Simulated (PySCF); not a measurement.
# BH3O (SMILES BO) at 5 levels

We compute a comparison of 5 runs (PBE/STO-6G, SVWN5/STO-6G, MP2/STO-6G, CISD/STO-6G, FCI/STO-6G) of BH3O. 

Program for the calculation: PySCF 2.14.0.

8 further runs of the same task are left out: 8 set aside as unsound or not needed.

## (1) Starting point

BH3O has 5 atoms, charge 0, and is taken as a singlet. As SMILES, `BO`. The B1–H4 distance was set to 2.644 Å, away from the relaxed value. At this shape a bond of the SMILES string is far longer than usual.

Bond lengths: B1–O2 1.348 Å, B1–H3 1.196 Å, O2–H5 0.961 Å. Angles: B1–O2–H5 113.5°, O2–B1–H3 116.8°.

## (2) A single-point energy at PBE/STO-6G (run 1)

Input file calc.py:

```python
from pyscf import gto, dft

system = gto.M(
    atom='''
B       -0.269800       0.218525       1.398071
O        0.370300       1.373125       1.669271
H       -0.863500      -0.294175       2.301171
H       -0.190600      -0.828900      -1.028100
H        0.830800       1.743125       0.911671
''',
    spin=0,
    max_memory=1860,
    charge=0,
    verbose=3,
    basis='sto-6g',
)

mf = dft.RKS(system)
mf.xc = 'pbe'
mf.grids.level = 5
mf.conv_tol = 1e-10
mf.kernel()
if not mf.converged:
    mf = mf.newton().run(mf.mo_coeff, mf.mo_occ)

e_final = mf.e_tot
print(f'total energy: {e_final:.8f} hartree')
```

Launch:

```
$ OMP_NUM_THREADS=1 python calc.py
```

Output:

```text
converged SCF energy = -101.16125598605
total energy: -101.16125599 hartree
```

It took 3.3 s on 1 thread of Arm Neoverse V1, shared host; peak memory 0.17 GiB.

## (3) The energy at SVWN5/STO-6G (run 2)

Input file run.py:

```python
from pyscf import gto, dft

mol = gto.Mole()
mol.atom = '''
B     -0.509848     0.412952     2.641971
O      0.699766     2.594830     3.154465
H     -1.631779    -0.555910     4.348583
H     -0.360182    -1.566394    -1.942827
H      1.569984     3.294029     1.722809
'''
mol.basis = 'sto-6g'
mol.unit = 'bohr'
mol.verbose = 3
mol.max_memory = 1860
mol.build()

myscf = dft.RKS(mol)
myscf.xc = 'svwn'
myscf.conv_tol = 1e-10
myscf.grids.level = 5
myscf.kernel()
if not myscf.converged:
    myscf = myscf.newton().run(myscf.mo_coeff, myscf.mo_occ)

energy = myscf.e_tot
print('E = %.10f Eh' % energy)
```

Launch:

```
$ OMP_NUM_THREADS=1 python run.py
```

Output:

```text
converged SCF energy = -100.408221424891
E = -100.4082214249 Eh
```

Wall time 2.5 s (1 thread of Arm Neoverse V1, shared host); peak memory 0.13 GiB.

Runs 3 to 4 aren't shown in full; the table further down has their settings and results.

## (4) A single-point energy at FCI/STO-6G (run 5)

Input file calc.py:

```python
from pyscf import gto, mcscf
from pyscf import fci

mol = gto.M(
    atom=[
    ('B', (-0.269800, 0.218525, 1.398071)),
    ('O', (0.370300, 1.373125, 1.669271)),
    ('H', (-0.863500, -0.294175, 2.301171)),
    ('H', (-0.190600, -0.828900, -1.028100)),
    ('H', (0.830800, 1.743125, 0.911671)),
],
    basis='sto-6g',
    verbose=3,
    max_memory=1860,
    spin=0,
)

mf = mol.RHF()
mf.conv_tol = 1e-10
mf.kernel()
if not mf.converged:
    mf = mf.newton().run(mf.mo_coeff, mf.mo_occ)

cas = mcscf.CASCI(mf, mf.mo_coeff.shape[-1] - 2, (mol.nelec[0] - 2, mol.nelec[1] - 2))  # full CI above the frozen core
cas.fcisolver = fci.direct_spin0.FCI(mol)  # even spin states alone
cas.kernel()
print('<S^2> = %.4f' % cas.fcisolver.spin_square(cas.ci, cas.ncas, cas.nelecas)[0])
e_tot = cas.e_tot
print('E(%s) = %.9f' % ('FCI', e_tot))
```

Launch:

```
$ OMP_NUM_THREADS=1 python calc.py
```

Output:

```text
converged SCF energy = -100.635557147244
CASCI E = -100.872446561931  E(CI) = -35.8026305794010  S^2 = 0.0000000
<S^2> = 0.0000
E(FCI) = -100.872446562
```

It took 3.3 s on 1 thread of Arm Neoverse V1, shared host; peak memory 0.16 GiB.

## (5) Overview of the runs

```
run         level  integration grid  frozen core orbitals  energy (Eh)  dipole moment (D) of the reference  HOMO energy (eV)  LUMO energy (eV)  wall time
  1    PBE/STO-6G                 5                     –  -101.161256                                2.33             -2.22              0.03      3.3 s
  2  SVWN5/STO-6G                 5                     –  -100.408221                                2.27             -2.01              0.29      2.5 s
  3    MP2/STO-6G                 –                     2  -100.791706                                1.78             -5.01              3.93      0.8 s
  4   CISD/STO-6G                 –                     2  -100.838301                                1.78             -5.01              3.93     0.82 s
  5    FCI/STO-6G                 –                     2  -100.872447                                1.78             -5.01              3.93      3.3 s
```

## (6) Results

```
                                          quantity          value
                               run 5: total energy  -100.87245 Eh
       run 5: dipole moment (Hartree–Fock density)         1.78 D
        run 5: HOMO energy (Hartree–Fock orbitals)       -5.01 eV
        run 5: LUMO energy (Hartree–Fock orbitals)        3.93 eV
      run 5: HOMO–LUMO gap (Hartree–Fock orbitals)        8.94 eV
run 5: correlation energy (2 core orbitals frozen)     -236.9 mEh
```

In words: Against full CI in this basis: MP2 +80.7 mEh; CISD +34.1 mEh. Totals of different functionals can't be ranked against each other. In runs 1, 2, 3, 4, 5 the basis is minimal, so the values are rough. All runs together took 11 s, the longest 3.3 s.
